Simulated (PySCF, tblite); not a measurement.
# C₂H₂F₃NO: Lewis adducts, NMR shifts, part 3 of 4

tblite 0.8.0 and PySCF 2.14.0. Atoms count from 0. Earlier steps stand in the parts before.

## Step 18: NMR shifts (C₂H₃F₃NO−): GIAO PBE0/pcSseg-1

The job: settings as JSON, then the geometry in Å.

```
{"job": {"kind": "nmr", "xc": "PBE0", "basis": "pcSseg-1", "pop": false}, "charge": -1, "multiplicity": 1}
N      0.809893    -1.027061     0.291046
C      0.613625     0.393102    -0.148734
O      1.076775     1.317872     0.643161
C     -0.918291     0.510623    -0.385654
F     -1.407191    -0.346106    -1.316897
F     -1.265089     1.737991    -0.818621
F     -1.640815     0.289071     0.733564
H      0.551223    -1.019438     1.281088
H      1.821953    -1.147584     0.306976
H      1.015760     0.394583    -1.213690
```

Method: GIAO PBE0/pcSseg-1 NMR shielding, non-relativistic, gas phase.

Log:

```text
coarse grid: 9440 points
cycle   1  E = -506.6355111000  dE =  1.056e+00  |g| = 1.257e+00  |ddm| = 2.731e+00
cycle   2  E = -505.5288370639  dE =  1.107e+00  |g| = 2.586e+00  |ddm| = 5.524e+00
cycle   3  E = -506.8849863622  dE = -1.356e+00  |g| = 4.525e-01  |ddm| = 5.026e+00
cycle   4  E = -506.9199564038  dE = -3.497e-02  |g| = 1.530e-01  |ddm| = 5.562e-01
cycle   5  E = -506.9236605160  dE = -3.704e-03  |g| = 2.118e-02  |ddm| = 9.083e-02
cycle   6  E = -506.9237334912  dE = -7.298e-05  |g| = 9.749e-03  |ddm| = 2.179e-02
cycle   7  E = -506.9237504344  dE = -1.694e-05  |g| = 2.333e-03  |ddm| = 8.439e-03
cycle   8  E = -506.9237513526  dE = -9.182e-07  |g| = 5.861e-04  |ddm| = 2.486e-03
final grid: 95544 points
cycle   9  E = -506.9927668591  dE = -3.835e-05  |g| = 1.027e-02  |ddm| = 2.114e-02
cycle  10  E = -506.9927330373  dE =  3.382e-05  |g| = 1.723e-02  |ddm| = 2.165e-02
cycle  11  E = -506.9927853465  dE = -5.231e-05  |g| = 1.299e-03  |ddm| = 1.594e-02
cycle  12  E = -506.9927856630  dE = -3.166e-07  |g| = 3.075e-04  |ddm| = 1.748e-03
cycle  13  E = -506.9927856765  dE = -1.351e-08  |g| = 8.598e-05  |ddm| = 2.427e-04
cycle  14  E = -506.9927856776  dE = -1.112e-09  |g| = 2.271e-05  |ddm| = 7.073e-05
cycle  15  E = -506.9927856777  dE = -9.334e-11  |g| = 5.462e-06  |ddm| = 2.159e-05
converged SCF energy = -506.9927856777

GIAO shielding tensors (ppm)
atom      isotropic    diamagn.    paramagn.     s11        s22        s33       span
  0 N      173.347     316.347    -143.000    115.364    158.906    245.770    130.406
  1 C       93.028     235.862    -142.834     64.891     70.343    143.850     78.959
  2 O      206.963     400.275    -193.312     98.608    223.691    298.592    199.984
  3 C       49.965     243.157    -193.192     40.486     48.099     61.310     20.824
  4 F      271.403     474.996    -203.593    184.376    272.379    357.455    173.079
  5 F      273.188     472.526    -199.338    184.823    275.325    359.416    174.593
  6 F      293.875     475.216    -181.341    205.914    306.382    369.329    163.415
  7 H       31.727      32.192      -0.465     26.447     32.722     36.011      9.564
  8 H       31.036      31.753      -0.716     25.760     29.355     37.994     12.235
  9 H       25.571      27.708      -2.137     22.567     23.766     30.380      7.814
```

Run time: 9.1 s. Hardware: 1 thread of Arm Neoverse V1, shared host.

No reference compound was run at this level, so shieldings alone are listed. Atoms listed in one row are averaged.

| atoms | environment | σ (ppm) |
| --- | --- | --- |
| C3 | CF3 carbon | 50.0 |
| C1 | sp3 CH bonded to N and O | 93.0 |
| H9 | hydrogen on an sp3 CH bonded to N and O | 25.57 |
| H7, H8 | hydrogen on an amine nitrogen | 31.38 |
| N0 | amine nitrogen | 173.3 |
| O2 | oxygen bonded to C | 207.0 |
| F4, F5, F6 | fluorine of a CF3 group | 279.5 |

## Step 19: Spectra of the species

The job: settings as JSON, then the geometry in Å.

```
{"job": {"kind": "la", "atoms": [1], "partners": ["H-", "CH3-"], "geom": {"xc": "PBE0", "basis": "ma-def2-SVP", "d3": "d3bj", "grid": 1}, "hess": 1, "level": {"xc": "wB97X", "basis": "ma-def2-TZVP", "d3": "d3bj", "solvents": ["dichloromethane"]}, "spectra": true}, "charge": 0, "multiplicity": 1}
N      1.311389    -0.447275     0.017591
C      0.362872     0.455699     0.333046
O      0.530787     1.478154     0.949720
C     -1.060000     0.103009    -0.176490
F     -1.087962    -1.081353    -0.814241
F     -1.484512     1.029622    -1.026125
F     -1.908594     0.036599     0.840104
H      2.260629    -0.267692     0.320213
H      1.099309    -1.293343    -0.492621
```

Log:

```text
nmr NC(=O)C(F)(F)F +0: GIAO PBE0/pcSseg-1 NMR shielding, non-relativistic, gas phase
nmr N[C@H]([O-])C(F)(F)F -1: GIAO PBE0/pcSseg-1 NMR shielding, non-relativistic, gas phase
nmr C[C@@](N)([O-])C(F)(F)F -1: GIAO PBE0/pcSseg-1 NMR shielding, non-relativistic, gas phase
```

It took 32 s on 1 thread of Arm Neoverse V1, shared host; peak memory 0.95 GiB.

This step only lists the spectra that were run on the species above.

## Step 20: Single point (C2H2F3NO): M06-2X/ma-def2-TZVP

Geometry: PBE0-D3(BJ)/ma-def2-SVP.

The job: settings as JSON, then the geometry in Å.

```
{"job": {"kind": "sp", "xc": "M06-2X", "basis": "ma-def2-TZVP", "grid": 2, "scf": {"damp": 0.5}}, "charge": 0, "multiplicity": 1}
N      1.311389    -0.447275     0.017591
C      0.362872     0.455699     0.333046
O      0.530787     1.478154     0.949720
C     -1.060000     0.103009    -0.176490
F     -1.087962    -1.081353    -0.814241
F     -1.484512     1.029622    -1.026125
F     -1.908594     0.036599     0.840104
H      2.260629    -0.267692     0.320213
H      1.099309    -1.293343    -0.492621
```

Log:

```text
damping 0.50 in the first 6 cycles
final grid: 90176 points
cycle   1  E = -506.7107138948  dE =  1.528e+00  |g| = 1.203e+00  |ddm| = 2.324e+00
cycle   2  E = -506.9610891934  dE = -2.504e-01  |g| = 3.558e-01  |ddm| = 8.637e-01
cycle   3  E = -506.9787270642  dE = -1.764e-02  |g| = 1.206e-01  |ddm| = 2.330e-01
cycle   4  E = -506.9818645670  dE = -3.138e-03  |g| = 5.803e-02  |ddm| = 1.190e-01
cycle   5  E = -506.9824962595  dE = -6.317e-04  |g| = 2.401e-02  |ddm| = 4.307e-02
cycle   6  E = -506.9826765243  dE = -1.803e-04  |g| = 2.104e-02  |ddm| = 4.652e-02
cycle   7  E = -506.9825762425  dE =  1.003e-04  |g| = 3.255e-02  |ddm| = 3.595e-02
cycle   8  E = -506.9827626560  dE = -1.864e-04  |g| = 1.510e-03  |ddm| = 1.860e-02
cycle   9  E = -506.9827638014  dE = -1.145e-06  |g| = 3.768e-04  |ddm| = 4.045e-03
cycle  10  E = -506.9827638411  dE = -3.965e-08  |g| = 8.803e-05  |ddm| = 7.205e-04
cycle  11  E = -506.9827638434  dE = -2.349e-09  |g| = 3.612e-05  |ddm| = 1.932e-04
converged SCF energy = -506.9827638434
```

Wall time 23 s (1 thread of Arm Neoverse V1, shared host); peak memory 1 GiB.

## Step 21: Single point (C₂H₃F₃NO−): M06-2X/ma-def2-TZVP

Geometry: PBE0-D3(BJ)/ma-def2-SVP.

The job: settings as JSON, then the geometry in Å.

```
{"job": {"kind": "sp", "xc": "M06-2X", "basis": "ma-def2-TZVP", "grid": 2, "scf": {"damp": 0.5}}, "charge": -1, "multiplicity": 1}
N      0.809893    -1.027061     0.291046
C      0.613625     0.393102    -0.148734
O      1.076775     1.317872     0.643161
C     -0.918291     0.510623    -0.385654
F     -1.407191    -0.346106    -1.316897
F     -1.265089     1.737991    -0.818621
F     -1.640815     0.289071     0.733564
H      0.551223    -1.019438     1.281088
H      1.821953    -1.147584     0.306976
H      1.015760     0.394583    -1.213690
```

Log:

```text
damping 0.50 in the first 6 cycles
final grid: 95544 points
cycle   1  E = -507.3101117126  dE =  1.137e+00  |g| = 1.234e+00  |ddm| = 2.398e+00
cycle   2  E = -507.5820267463  dE = -2.719e-01  |g| = 3.053e-01  |ddm| = 1.216e+00
cycle   3  E = -507.5949182216  dE = -1.289e-02  |g| = 9.326e-02  |ddm| = 2.456e-01
cycle   4  E = -507.5969760175  dE = -2.058e-03  |g| = 4.850e-02  |ddm| = 2.533e-01
cycle   5  E = -507.5974626469  dE = -4.866e-04  |g| = 2.307e-02  |ddm| = 6.324e-02
cycle   6  E = -507.5976723091  dE = -2.097e-04  |g| = 8.217e-03  |ddm| = 1.045e-01
cycle   7  E = -507.5976707542  dE =  1.555e-06  |g| = 1.100e-02  |ddm| = 3.456e-02
cycle   8  E = -507.5976918535  dE = -2.110e-05  |g| = 1.022e-03  |ddm| = 1.931e-02
cycle   9  E = -507.5976923442  dE = -4.908e-07  |g| = 1.869e-04  |ddm| = 3.625e-03
cycle  10  E = -507.5976923576  dE = -1.335e-08  |g| = 4.711e-05  |ddm| = 7.370e-04
cycle  11  E = -507.5976923586  dE = -1.054e-09  |g| = 2.185e-05  |ddm| = 2.735e-04
converged SCF energy = -507.5976923586
```

Wall time 26 s (1 thread of Arm Neoverse V1, shared host); peak memory 1.1 GiB.

## Step 22: Single point (H−): M06-2X/aug-cc-pVQZ

Geometry: atom.

The job: settings as JSON, then the geometry in Å.

```
{"job": {"kind": "sp", "xc": "M06-2X", "basis": "aug-cc-pVQZ", "grid": 2, "scf": {"damp": 0.5}}, "charge": -1, "multiplicity": 1}
H      0.000000     0.000000     0.000000
```

Log:

```text
damping 0.50 in the first 6 cycles
final grid: 5376 points
cycle   1  E = -0.4761181922  dE = -8.061e-02  |g| = 2.158e-01  |ddm| = 7.428e-01
cycle   2  E = -0.5162052363  dE = -4.009e-02  |g| = 7.622e-02  |ddm| = 5.092e-01
cycle   3  E = -0.5238072738  dE = -7.602e-03  |g| = 3.313e-02  |ddm| = 2.789e-01
cycle   4  E = -0.5249460257  dE = -1.139e-03  |g| = 1.992e-02  |ddm| = 1.310e-01
cycle   5  E = -0.5251337667  dE = -1.877e-04  |g| = 1.194e-02  |ddm| = 6.263e-02
cycle   6  E = -0.5251843867  dE = -5.062e-05  |g| = 2.580e-03  |ddm| = 6.872e-02
cycle   7  E = -0.5251854500  dE = -1.063e-06  |g| = 4.855e-04  |ddm| = 1.541e-02
cycle   8  E = -0.5251856207  dE = -1.707e-07  |g| = 2.211e-04  |ddm| = 4.167e-03
cycle   9  E = -0.5251856624  dE = -4.172e-08  |g| = 1.140e-04  |ddm| = 8.093e-04
cycle  10  E = -0.5251856764  dE = -1.399e-08  |g| = 2.002e-05  |ddm| = 1.766e-03
cycle  11  E = -0.5251856767  dE = -2.466e-10  |g| = 3.364e-08  |ddm| = 1.062e-04
converged SCF energy = -0.5251856767
```

It took 0.15 s on 1 thread of Arm Neoverse V1, shared host.

## Step 23: Single point (C2H3F3NO−): M06-2X/ma-def2-TZVP in 1,4-dioxane

Geometry: PBE0-D3(BJ)/ma-def2-SVP.

The job: settings as JSON, then the geometry in Å.

```
{"job": {"kind": "sp", "xc": "M06-2X", "basis": "ma-def2-TZVP", "grid": 2, "solvent": "1,4-dioxane", "scf": {"damp": 0.5}}, "charge": -1, "multiplicity": 1}
N      0.809893    -1.027061     0.291046
C      0.613625     0.393102    -0.148734
O      1.076775     1.317872     0.643161
C     -0.918291     0.510623    -0.385654
F     -1.407191    -0.346106    -1.316897
F     -1.265089     1.737991    -0.818621
F     -1.640815     0.289071     0.733564
H      0.551223    -1.019438     1.281088
H      1.821953    -1.147584     0.306976
H      1.015760     0.394583    -1.213690
```

Log:

```text
damping 0.50 in the first 6 cycles
final grid: 95544 points
cycle   1  E = -507.3714248063  dE =  1.076e+00  |g| = 1.226e+00  |ddm| = 2.396e+00
cycle   2  E = -507.6377094468  dE = -2.663e-01  |g| = 2.881e-01  |ddm| = 9.500e-01
cycle   3  E = -507.6490772816  dE = -1.137e-02  |g| = 8.726e-02  |ddm| = 2.025e-01
cycle   4  E = -507.6508748701  dE = -1.798e-03  |g| = 4.623e-02  |ddm| = 1.149e-01
cycle   5  E = -507.6513299616  dE = -4.551e-04  |g| = 2.298e-02  |ddm| = 4.362e-02
cycle   6  E = -507.6515410871  dE = -2.111e-04  |g| = 6.227e-03  |ddm| = 5.570e-02
cycle   7  E = -507.6515473665  dE = -6.279e-06  |g| = 6.863e-03  |ddm| = 1.932e-02
cycle   8  E = -507.6515554804  dE = -8.114e-06  |g| = 1.338e-03  |ddm| = 7.182e-03
cycle   9  E = -507.6515560626  dE = -5.821e-07  |g| = 1.563e-04  |ddm| = 3.158e-03
cycle  10  E = -507.6515560720  dE = -9.475e-09  |g| = 4.007e-05  |ddm| = 4.142e-04
converged SCF energy = -507.6515560720
```

Wall time 25 s (1 thread of Arm Neoverse V1, shared host); peak memory 1.1 GiB.

## Step 24: Single point (C₂H₂F₃NO): M06-2X/ma-def2-TZVP in 1,4-dioxane

Geometry: PBE0-D3(BJ)/ma-def2-SVP.

The job: settings as JSON, then the geometry in Å.

```
{"job": {"kind": "sp", "xc": "M06-2X", "basis": "ma-def2-TZVP", "grid": 2, "solvent": "1,4-dioxane", "scf": {"damp": 0.5}}, "charge": 0, "multiplicity": 1}
N      1.311389    -0.447275     0.017591
C      0.362872     0.455699     0.333046
O      0.530787     1.478154     0.949720
C     -1.060000     0.103009    -0.176490
F     -1.087962    -1.081353    -0.814241
F     -1.484512     1.029622    -1.026125
F     -1.908594     0.036599     0.840104
H      2.260629    -0.267692     0.320213
H      1.099309    -1.293343    -0.492621
```

Log:

```text
damping 0.50 in the first 6 cycles
final grid: 90176 points
cycle   1  E = -506.7267322990  dE =  1.513e+00  |g| = 1.189e+00  |ddm| = 2.323e+00
cycle   2  E = -506.9710414356  dE = -2.443e-01  |g| = 3.236e-01  |ddm| = 7.776e-01
cycle   3  E = -506.9857249713  dE = -1.468e-02  |g| = 1.028e-01  |ddm| = 1.980e-01
cycle   4  E = -506.9881320765  dE = -2.407e-03  |g| = 5.068e-02  |ddm| = 9.420e-02
cycle   5  E = -506.9886510549  dE = -5.190e-04  |g| = 2.253e-02  |ddm| = 3.844e-02
cycle   6  E = -506.9888536362  dE = -2.026e-04  |g| = 1.385e-02  |ddm| = 4.381e-02
cycle   7  E = -506.9888282998  dE =  2.534e-05  |g| = 1.965e-02  |ddm| = 2.178e-02
cycle   8  E = -506.9888963887  dE = -6.809e-05  |g| = 1.621e-03  |ddm| = 1.058e-02
cycle   9  E = -506.9888975472  dE = -1.159e-06  |g| = 3.243e-04  |ddm| = 3.662e-03
cycle  10  E = -506.9888975807  dE = -3.353e-08  |g| = 8.066e-05  |ddm| = 5.902e-04
cycle  11  E = -506.9888975830  dE = -2.281e-09  |g| = 2.492e-05  |ddm| = 1.752e-04
converged SCF energy = -506.9888975830
```

It took 24 s on 1 thread of Arm Neoverse V1, shared host; peak memory 1.1 GiB.

## Step 25: Single point (H−): M06-2X/aug-cc-pVQZ in 1,4-dioxane

Geometry: atom.

The job: settings as JSON, then the geometry in Å.

```
{"job": {"kind": "sp", "xc": "M06-2X", "basis": "aug-cc-pVQZ", "grid": 2, "solvent": "1,4-dioxane", "scf": {"damp": 0.5}}, "charge": -1, "multiplicity": 1}
H      0.000000     0.000000     0.000000
```

Log:

```text
damping 0.50 in the first 6 cycles
final grid: 5376 points
cycle   1  E = -0.5659921957  dE = -1.704e-01  |g| = 1.875e-01  |ddm| = 7.444e-01
cycle   2  E = -0.5852715949  dE = -1.928e-02  |g| = 6.294e-02  |ddm| = 3.137e-01
cycle   3  E = -0.5879880440  dE = -2.716e-03  |g| = 2.322e-02  |ddm| = 1.084e-01
cycle   4  E = -0.5884461034  dE = -4.581e-04  |g| = 1.177e-02  |ddm| = 4.787e-02
cycle   5  E = -0.5885511731  dE = -1.051e-04  |g| = 7.358e-03  |ddm| = 2.464e-02
cycle   6  E = -0.5885963845  dE = -4.521e-05  |g| = 2.513e-03  |ddm| = 2.797e-02
cycle   7  E = -0.5885984635  dE = -2.079e-06  |g| = 5.226e-04  |ddm| = 8.435e-03
cycle   8  E = -0.5885985762  dE = -1.127e-07  |g| = 1.912e-04  |ddm| = 2.090e-03
cycle   9  E = -0.5885985856  dE = -9.359e-09  |g| = 1.179e-05  |ddm| = 2.845e-04
converged SCF energy = -0.5885985856
```

Run time: 0.14 s. Hardware: 1 thread of Arm Neoverse V1, shared host.

## Step 26: Single point (CH3−): M06-2X/ma-def2-TZVP

Geometry: PBE0-D3(BJ)/ma-def2-SVP.

The job: settings as JSON, then the geometry in Å.

```
{"job": {"kind": "sp", "xc": "M06-2X", "basis": "ma-def2-TZVP", "grid": 2, "scf": {"damp": 0.5}}, "charge": -1, "multiplicity": 1}
C      0.132473    -0.101303     0.226832
H      0.872309    -0.010293    -0.598983
H     -0.683927    -0.781647    -0.101811
H     -0.300412     0.903247     0.428426
```

Log:

```text
damping 0.50 in the first 6 cycles
final grid: 27328 points
cycle   1  E = -39.7309283329  dE = -1.258e-01  |g| = 5.017e-01  |ddm| = 1.128e+00
cycle   2  E = -39.8179860969  dE = -8.706e-02  |g| = 1.256e-01  |ddm| = 4.889e-01
cycle   3  E = -39.8215518889  dE = -3.566e-03  |g| = 4.023e-02  |ddm| = 8.791e-02
cycle   4  E = -39.8224028972  dE = -8.510e-04  |g| = 2.428e-02  |ddm| = 5.764e-02
cycle   5  E = -39.8226893661  dE = -2.865e-04  |g| = 1.321e-02  |ddm| = 3.178e-02
cycle   6  E = -39.8228575388  dE = -1.682e-04  |g| = 4.097e-03  |ddm| = 4.042e-02
cycle   7  E = -39.8228750934  dE = -1.755e-05  |g| = 1.261e-03  |ddm| = 1.317e-02
cycle   8  E = -39.8228773992  dE = -2.306e-06  |g| = 1.143e-03  |ddm| = 6.751e-03
cycle   9  E = -39.8228777812  dE = -3.820e-07  |g| = 1.126e-04  |ddm| = 9.175e-04
cycle  10  E = -39.8228777929  dE = -1.173e-08  |g| = 1.609e-05  |ddm| = 4.960e-04
cycle  11  E = -39.8228777932  dE = -3.034e-10  |g| = 4.020e-06  |ddm| = 1.463e-04
converged SCF energy = -39.8228777932
```

Wall time 0.81 s (1 thread of Arm Neoverse V1, shared host).

## Step 27: Single point (CH₃−): M06-2X/ma-def2-TZVP in 1,4-dioxane

Geometry: PBE0-D3(BJ)/ma-def2-SVP.

The job: settings as JSON, then the geometry in Å.

```
{"job": {"kind": "sp", "xc": "M06-2X", "basis": "ma-def2-TZVP", "grid": 2, "solvent": "1,4-dioxane", "scf": {"damp": 0.5}}, "charge": -1, "multiplicity": 1}
C      0.132473    -0.101303     0.226832
H      0.872309    -0.010293    -0.598983
H     -0.683927    -0.781647    -0.101811
H     -0.300412     0.903247     0.428426
```

Log:

```text
damping 0.50 in the first 6 cycles
final grid: 27328 points
cycle   1  E = -39.8007571775  dE = -1.955e-01  |g| = 4.921e-01  |ddm| = 1.127e+00
cycle   2  E = -39.8800593116  dE = -7.930e-02  |g| = 1.106e-01  |ddm| = 4.196e-01
cycle   3  E = -39.8826159035  dE = -2.557e-03  |g| = 3.918e-02  |ddm| = 8.376e-02
cycle   4  E = -39.8832130979  dE = -5.972e-04  |g| = 2.248e-02  |ddm| = 4.764e-02
cycle   5  E = -39.8834192376  dE = -2.061e-04  |g| = 1.270e-02  |ddm| = 2.831e-02
cycle   6  E = -39.8835437219  dE = -1.245e-04  |g| = 3.617e-03  |ddm| = 3.485e-02
cycle   7  E = -39.8835586065  dE = -1.488e-05  |g| = 1.261e-03  |ddm| = 1.043e-02
cycle   8  E = -39.8835616064  dE = -3.000e-06  |g| = 2.656e-04  |ddm| = 6.848e-03
cycle   9  E = -39.8835616998  dE = -9.337e-08  |g| = 2.227e-04  |ddm| = 1.561e-03
cycle  10  E = -39.8835617226  dE = -2.275e-08  |g| = 3.025e-05  |ddm| = 5.727e-04
cycle  11  E = -39.8835617256  dE = -3.086e-09  |g| = 7.505e-06  |ddm| = 3.986e-04
converged SCF energy = -39.8835617256
```

It took 0.84 s on 1 thread of Arm Neoverse V1, shared host.

(Continued in part 4 of 4.)
